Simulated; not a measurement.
Born–Oppenheimer molecular dynamics of H2O2Si (5 atoms, charge 0, multiplicity 1). It starts at the highest image of a converged band. Of that band: Neighbouring images differ by up to 1.7 eV, so the band resolves the path poorly. A vibrational analysis at the climbing image gives one clearly imaginary mode, 1381i cm⁻¹: a first-order saddle point.

The calculation used an electronic-structure code, RKS B3LYP/def2-SVP.

```json
{
 "ensemble": "NVE (velocity Verlet)",
 "time step": "0.5 fs",
 "steps asked": "200",
 "starting velocities drawn for": "100 K",
 "seed": "12436"
}
```

Frames 2.5 fs apart, positions in Å, forces in eV/Å.

Velocities at 55.0 fs (Å/ps):

```
O -1.89 -0.83 4.38
Si -3.74 -1.75 -4.24
O 2.59 1.61 0.25
H 62.97 8.48 3.75
H 30.33 27.90 40.97
```

```xyz
5
Properties=species:S:1:pos:R:3:forces:R:3 time_fs=55.0 energy_less_start_eV=-0.427 T=1203
O -1.358 -0.152 -0.122 -0.77 -0.95 0.38
Si 0.202 -0.365 0.298 -0.67 1.43 -1.14
O 1.246 0.591 -0.245 1.05 1.68 -1.44
H -1.422 0.361 -0.946 0.04 0.07 0.12
H 1.288 -0.851 1.025 0.36 -2.24 2.08
5
Properties=species:S:1:pos:R:3:forces:R:3 time_fs=57.5 energy_less_start_eV=-0.528 T=1459
O -1.365 -0.156 -0.111 -0.79 -0.43 -0.37
Si 0.193 -0.368 0.287 2.56 0.63 0.76
O 1.254 0.598 -0.247 0.32 0.99 -1.26
H -1.268 0.384 -0.932 -0.44 -0.09 0.40
H 1.354 -0.836 1.174 -1.65 -1.10 0.47
5
Properties=species:S:1:pos:R:3:forces:R:3 time_fs=60.0 energy_less_start_eV=-0.519 T=1439
O -1.373 -0.161 -0.101 -0.34 -0.07 -0.82
Si 0.190 -0.369 0.277 4.38 0.55 1.95
O 1.263 0.609 -0.254 -0.51 0.19 -0.98
H -1.140 0.402 -0.895 -1.04 -0.15 0.46
H 1.329 -0.890 1.356 -2.49 -0.52 -0.61
5
Properties=species:S:1:pos:R:3:forces:R:3 time_fs=62.5 energy_less_start_eV=-0.772 T=2090
O -1.384 -0.167 -0.094 0.28 -0.28 -0.41
Si 0.195 -0.370 0.272 4.47 0.58 2.54
O 1.271 0.620 -0.264 -1.00 -0.45 -0.67
H -1.074 0.414 -0.835 -1.37 0.30 -0.22
H 1.158 -0.976 1.503 -2.38 -0.15 -1.24
5
Properties=species:S:1:pos:R:3:forces:R:3 time_fs=65.0 energy_less_start_eV=-1.352 T=3585
O -1.393 -0.174 -0.088 0.97 -0.46 -0.07
Si 0.210 -0.369 0.271 3.01 0.68 2.44
O 1.275 0.630 -0.277 -1.02 -0.87 -0.33
H -1.087 0.443 -0.787 -1.37 0.55 -0.59
H 0.849 -1.071 1.577 -1.59 0.10 -1.45
5
Properties=species:S:1:pos:R:3:forces:R:3 time_fs=67.5 energy_less_start_eV=-1.899 T=4993
O -1.399 -0.182 -0.083 1.68 0.13 -0.54
Si 0.231 -0.367 0.276 0.49 0.96 1.49
O 1.275 0.636 -0.292 -0.65 -1.06 0.03
H -1.182 0.499 -0.768 -1.22 -0.11 0.03
H 0.447 -1.161 1.569 -0.30 0.07 -1.01
5
Properties=species:S:1:pos:R:3:forces:R:3 time_fs=70.0 energy_less_start_eV=-1.943 T=5107
O -1.398 -0.190 -0.080 1.74 0.85 -1.01
Si 0.253 -0.363 0.284 -1.92 0.84 0.75
O 1.272 0.639 -0.306 -0.07 -1.00 0.31
H -1.348 0.550 -0.748 -0.68 -0.76 0.55
H 0.026 -1.248 1.500 0.93 0.08 -0.59
5
Properties=species:S:1:pos:R:3:forces:R:3 time_fs=72.5 energy_less_start_eV=-1.493 T=3947
O -1.391 -0.195 -0.081 1.23 0.91 -0.84
Si 0.271 -0.357 0.294 -3.72 0.13 0.56
O 1.270 0.638 -0.319 0.50 -0.74 0.44
H -1.554 0.559 -0.699 -0.03 -0.64 0.36
H -0.339 -1.328 1.394 2.02 0.34 -0.51
5
Properties=species:S:1:pos:R:3:forces:R:3 time_fs=75.0 energy_less_start_eV=-0.899 T=2419
O -1.379 -0.196 -0.085 0.48 0.87 -0.60
Si 0.281 -0.350 0.305 -4.35 -0.30 0.16
O 1.269 0.634 -0.330 0.80 -0.52 0.49
H -1.763 0.529 -0.628 0.48 -0.45 0.18
H -0.587 -1.389 1.258 2.58 0.40 -0.24
5
Properties=species:S:1:pos:R:3:forces:R:3 time_fs=77.5 energy_less_start_eV=-0.549 T=1518
O -1.366 -0.194 -0.090 -0.52 0.99 -0.52
Si 0.282 -0.345 0.316 -3.88 -0.21 -0.44
O 1.271 0.628 -0.340 0.77 -0.52 0.61
H -1.942 0.472 -0.544 1.03 -0.49 0.21
H -0.682 -1.427 1.108 2.59 0.23 0.14
5
Properties=species:S:1:pos:R:3:forces:R:3 time_fs=80.0 energy_less_start_eV=-0.556 T=1535
O -1.355 -0.188 -0.098 -0.83 0.67 -0.16
Si 0.275 -0.339 0.326 -2.94 0.42 -1.29
O 1.276 0.620 -0.347 0.53 -0.73 0.86
H -2.063 0.388 -0.451 0.96 -0.03 -0.08
H -0.624 -1.453 0.967 2.28 -0.33 0.66
5
Properties=species:S:1:pos:R:3:forces:R:3 time_fs=82.5 energy_less_start_eV=-0.824 T=2225
O -1.346 -0.180 -0.107 -0.12 0.07 0.34
Si 0.261 -0.333 0.334 -2.00 1.62 -2.37
O 1.283 0.609 -0.351 0.24 -0.95 1.16
H -2.130 0.304 -0.361 0.23 0.59 -0.34
H -0.431 -1.502 0.867 1.65 -1.33 1.22
```

Of the whole run (100 fs, mean temperature of the second half 2703 K): The conserved energy stayed within 0.6 meV per atom of its start (net change -0.21 meV per atom), so the integration is sound. The system heated up, since it started high on the potential surface and ran downhill. A run of 0.1 ps of so small a system gives no equilibrium averages. The orbitals stay closed-shell, which can raise the energy where a bond breaks towards radicals; this wasn't checked here.

Run time: 3.1 min on 1 thread of Arm Neoverse V2, on a shared host, peak memory 0.097 GiB.
